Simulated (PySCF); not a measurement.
# C2H2Cl2 (cis-1,2-Dichloroethene): levels of theory compared

We compute a comparison of 5 runs (HF/STO-3G, HF/3-21G, B3LYP/6-31G*, B2PLYP/6-311+G**, SCS-MP2/6-311+G**) of C2H2Cl2 (cis-1,2-Dichloroethene). Input form: a Python script.

The results are computed with PySCF 2.14.0.

1 further run of the same task is left out (set aside as unsound or not needed). Runs told in other sessions of the task aren't counted.

### Step 1. The system as given

C2H2Cl2: 6 atoms, total charge 0, spin state singlet. SMILES: `Cl/C=C\Cl`. The shape is that of a GFN2-xTB optimisation.

Bond lengths: Cl1–C2 1.712 Å, C2–C3 1.325 Å, C3–Cl4 1.712 Å, C2–H5 1.078 Å, C3–H6 1.078 Å. Angles: Cl1–C2–C3 123.6°, C2–C3–Cl4 123.7°, Cl1–C2–H5 114.7°, C3–C2–H5 121.7°, C2–C3–H6 121.8°, Cl4–C3–H6 114.6°.

### Step 2. A single-point energy at HF/STO-3G (run 1)

job.py reads:

```python
from pyscf import gto, scf

mol = gto.Mole()
mol.atom = '''
Cl     1.298393    -3.535621    -0.848033
C      1.227736    -0.401057    -0.048471
C     -0.884600     0.920769     0.196645
Cl    -3.838582    -0.320687    -0.250502
H      3.058956     0.442120     0.248518
H     -0.861923     2.894494     0.701844
'''
mol.charge = 0
mol.unit = 'bohr'
mol.verbose = 3
mol.spin = 0
mol.basis = 'sto-3g'
mol.max_memory = 1860
mol.build()

mf = scf.RHF(mol)
mf.conv_tol = 1e-10
mf.kernel()
if not mf.converged:
    mf = mf.newton().run(mf.mo_coeff, mf.mo_occ)

energy = mf.e_tot
print('Final energy', energy)
```

The run is started by

```sh
$ OMP_NUM_THREADS=1 python job.py
```

Output:

```text
converged SCF energy = -985.071498014703
Final energy -985.0714980147033
```

Wall time 0.56 s (1 thread of Arm Neoverse V2, shared host); peak memory 0.099 GiB.

### Step 3. The energy at HF/3-21G (run 2)

input.py reads:

```python
# cis-1,2-Dichloroethene
from pyscf import gto

mol = gto.M(
    atom='''
Cl   0.687080  -1.870970  -0.448760
C    0.649690  -0.212230  -0.025650
C   -0.468110   0.487250   0.104060
Cl  -2.031290  -0.169700  -0.132560
H    1.618730   0.233960   0.131510
H   -0.456110   1.531700   0.371400
''',
    basis='3-21g',
    spin=0,
    max_memory=1860,
    verbose=4,
    charge=0,
)

mf = mol.RHF()
mf.conv_tol = 1e-10
mf.kernel()
if not mf.converged:
    mf = mf.newton().run(mf.mo_coeff, mf.mo_occ)

etot = mf.e_tot
print(f'total energy: {etot:.8f} hartree')
```

The run is started by

```sh
$ OMP_NUM_THREADS=1 python input.py
```

Output:

```text
PySCF version 2.14.0

[... 58 lines left out ...]
converged SCF energy = -991.011831753004
total energy: -991.01183175 hartree
```

Wall time 0.7 s (1 thread of Arm Neoverse V2, shared host); peak memory 0.12 GiB.

Run 3 isn't shown in full; the table further down has it.

### Step 4. A single-point energy at B2PLYP/6-311+G(d,p) (run 4)

run.py reads:

```python
from pyscf import gto, dft, mp

system = gto.Mole()
system.atom = '''
Cl     1.298393    -3.535621    -0.848033
C      1.227736    -0.401057    -0.048471
C     -0.884600     0.920769     0.196645
Cl    -3.838582    -0.320687    -0.250502
H      3.058956     0.442120     0.248518
H     -0.861923     2.894494     0.701844
'''
system.charge = 0
system.max_memory = 1860
system.basis = '6-311+g**'
system.unit = 'bohr'
system.verbose = 3
system.build()

mf = dft.RKS(system, xc='0.53*HF + 0.47*B88, 0.73*LYP')
mf.grids.level = 5
mf.conv_tol = 1e-10
mf.kernel()
if not mf.converged:
    mf = mf.newton().run(mf.mo_coeff, mf.mo_occ)

pt = mp.MP2(mf, frozen=12).run()
energy = mf.e_tot + 0.27 * pt.e_corr
print('PT2 part  %.8f' % (0.27 * pt.e_corr))
print(f'total energy: {energy:.8f} hartree')
```

The run is started by

```sh
$ OMP_NUM_THREADS=1 python run.py
```

Output:

```text
converged SCF energy = -997.266280887968
E(RMP2) = -997.954698083732  E_corr = -0.688417195763822
E(SCS-RMP2) = -997.936813224451  E_corr = -0.670532336482877
PT2 part  -0.18587264
total energy: -997.45215353 hartree
```

Wall time 21 s (1 thread of Arm Neoverse V2, shared host); peak memory 0.63 GiB.

### Step 5. The energy at SCS-MP2/6-311+G(d,p) (run 5)

input.py reads:

```python
from pyscf import gto, mp

system = gto.Mole()
system.atom = '''
Cl   0.687080  -1.870970  -0.448760
C    0.649690  -0.212230  -0.025650
C   -0.468110   0.487250   0.104060
Cl  -2.031290  -0.169700  -0.132560
H    1.618730   0.233960   0.131510
H   -0.456110   1.531700   0.371400
'''
system.max_memory = 1860
system.charge = 0
system.spin = 0
system.verbose = 4
system.basis = '6-311+g**'
system.build()

hf = system.RHF()
hf.conv_tol = 1e-10
hf.kernel()
if not hf.converged:
    hf = hf.newton().run(hf.mo_coeff, hf.mo_occ)

pt = mp.MP2(hf, frozen=12).run()
e_tot = hf.e_tot + 1.2 * pt.e_corr_os + pt.e_corr_ss / 3
print(f'total energy: {e_tot:.8f} hartree')
```

The run is started by

```sh
$ OMP_NUM_THREADS=1 python input.py
```

Output:

```text
PySCF version 2.14.0

[... 60 lines left out ...]
converged SCF energy = -995.900823876096
[... 1 line left out ...]
******** <class 'pyscf.mp.mp2.RMP2'> ********
nocc = 12, nmo = 104
frozen orbitals 12
E(RMP2) = -996.458872397185  E_corr = -0.558048521088718
E(SCS-RMP2) = -996.445288388062  E_corr = -0.544464511966002
E_corr(same-spin) = -0.144454284623608
E_corr(oppo-spin) = -0.413594236465111
total energy: -996.44528839 hartree
```

Wall time 3.3 s (1 thread of Arm Neoverse V2, shared host); peak memory 0.35 GiB.

### Step 6. Overview of the runs

| run | level | integration grid | frozen core orbitals | energy (Eh) | dipole moment (D) of the reference | HOMO energy (eV) | LUMO energy (eV) | wall time |
| --- | --- | --- | --- | --- | --- | --- | --- | --- |
| 1 | HF/STO-3G | – | – | -985.071498 | 2.88 | -8.87 | 6.87 | 0.56 s |
| 2 | HF/3-21G | – | – | -991.011832 | 2.74 | -10.22 | 3.71 | 0.7 s |
| 3 | B3LYP/6-31G* (spherical functions) | 5 | – | -997.769214 | 2.01 | -6.99 | -0.33 | 11 s |
| 4 | B2PLYP/6-311+G** | 5 | 12 | -997.452154 | 2.07 | -8.42 | 0.80 | 21 s |
| 5 | SCS-MP2/6-311+G** | – | 12 | -996.445288 | 2.26 | -10.05 | 1.79 | 3.3 s |

### Step 7. Summary of results

| quantity | value |
| --- | --- |
| run 5: total energy | -996.44529 Eh |
| run 5: dipole moment (Hartree–Fock density) | 2.26 D |
| run 5: HOMO energy (Hartree–Fock orbitals) | -10.05 eV |
| run 5: LUMO energy (Hartree–Fock orbitals) | 1.79 eV |
| run 5: HOMO–LUMO gap (Hartree–Fock orbitals) | 11.84 eV |
| run 5: correlation energy (12 core orbitals frozen) | -544.5 mEh |

**Reading.** Over runs 1, 2, 3, 4 the dipole moment (its size) runs from 2.01 D (B3LYP/6-31G*) to 2.88 D (HF/STO-3G). The two ends differ in method and basis. Over runs 1, 2, 3, 4 the HOMO–LUMO gap runs from 6.67 eV (B3LYP/6-31G*) to 15.74 eV (HF/STO-3G). Totals of different functionals can't be ranked against each other. In run 1 the basis is minimal, so the values are rough. All runs together took 36 s, the longest 21 s.
